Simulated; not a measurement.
Consider the substitution at a C–C bond: `CC(C)CS` + `O=CO` → `O=COCS` + `CCC`.

Calculated with an electronic-structure code (gas phase, PBE0-D4/def2-TZVP geometries, no zero-point term in ΔE). CCSD(T)/CBS is the MP2 limit (def2-TZVPP, def2-QZVPP) plus CCSD(T) − MP2 in def2-TZVPP, frozen cores. This one scheme is used for every species. DFT in def2-TZVPP. B3LYP here is the variant with VWN-RPA as its local correlation; programs differ in this. Each species was taken in one conformer, which may not be the lowest.

`CC(C)CS`:

Z-matrix (Å, degrees):
```
C
C 1 1.520
H 1 1.095 2 110.8
H 1 1.092 2 111.6 3 -120.7
H 1 1.092 2 110.9 3 119.4
C 2 1.523 1 110.9 3 -63.2
C 2 1.524 1 112.1 3 59.3
H 2 1.096 1 108.3 3 177.7
H 6 1.093 2 111.0 1 -58.0
H 6 1.095 2 110.9 1 61.5
H 6 1.093 2 111.5 1 -178.3
S 7 1.812 2 116.0 1 64.9
H 7 1.093 2 109.8 1 -177.6
H 7 1.094 2 110.7 1 -60.0
H 12 1.341 7 97.7 2 -73.9
```

`O=CO`:

Cartesian coordinates in Å:
```
O 0.839 -0.235 1.013
C -0.084 -0.316 0.259
O -0.296 0.486 -0.786
H -0.888 -1.064 0.322
H 0.429 1.129 -0.808
```

`O=COCS`:

```xyz
9

O     1.559   -1.506   -0.165
C     1.540   -0.351   -0.473
O     0.489    0.465   -0.373
C    -0.696   -0.139    0.159
S    -2.089    0.961   -0.016
H     2.391    0.207   -0.888
H    -0.931   -1.045   -0.401
H    -0.527   -0.410    1.200
H    -1.735    1.818    0.956
```

`CCC`:

```xyz
11

C     0.826   -0.595   -0.784
C    -0.086   -0.439    0.421
C    -0.763    0.920    0.472
H     1.618    0.160   -0.778
H     0.268   -0.478   -1.717
H     1.304   -1.578   -0.804
H    -0.847   -1.226    0.408
H     0.492   -0.593    1.339
H    -1.414    1.015    1.344
H    -1.374    1.088   -0.420
H    -0.024    1.726    0.518
```

Problem. Is it downhill or uphill in electronic energy at CCSD(T)/CBS, and by how much? (An estimate is asked.)

Solution. The program gave: Uphill: ΔE = +0.55 eV.

Problem. What do these levels give: PBE-D4, ωB97X-V, r2SCAN, PBE0, B3LYP, HF/def2-TZVPP, MP2/def2-TZVPP, CCSD/def2-TZVPP, HF/def2-QZVPP, MP2/def2-QZVPP, MP2/CBS(def2), CCSD/CBS(def2)? (Estimate.)

Solution. Computed: PBE-D4 0.49, ωB97X-V 0.48, r2SCAN 0.46, PBE0 0.47, B3LYP 0.37, HF/def2-TZVPP 0.37, MP2/def2-TZVPP 0.61, CCSD/def2-TZVPP 0.52, HF/def2-QZVPP 0.36, MP2/def2-QZVPP 0.62, MP2/CBS(def2) 0.62, CCSD/CBS(def2) 0.54 eV.

Largest T1 diagnostic among the species: 0.016.

In def2-TZVPP, CCSD(T) changes the Hartree–Fock value by +0.16 eV (the triples alone add +0.01 eV) and MP2 changes it by +0.24 eV. From PBE to PBE0 (25 % exact exchange), in def2-TZVPP and without D4, ΔE moves by +0.04 eV.

Wall times of runs on species here (5 to 15 atoms): PBE-D4/def2-TZVPP single point (4 runs), 1.4 to 24 s each on 2 threads, plus one NVIDIA H100 GPU for one of the runs; PBE0-D4/def2-TZVPP single point (4 runs), 1.6 to 17 s each on 2 threads, plus one NVIDIA H100 GPU for one of the runs; MP2/def2-QZVPP single point (3 runs), 11 to 31 s each on 2 threads, plus one NVIDIA H100 GPU for one of the runs; PBE0-D4/def2-TZVP relaxation (4 runs), 11 to 76 s each on 2 threads, plus one NVIDIA H100 GPU for one of the runs; PBE0-D4/def2-TZVP vibrational analysis (3 runs), 51 s to 3 min each on 2 threads; CCSD(T)/def2-QZVPP single point, 8 min on 2 threads. They ran on various AMD EPYC and Arm Neoverse processors (where recorded). Some hosts and some GPUs were shared, so the times are rough. The program was a development build.
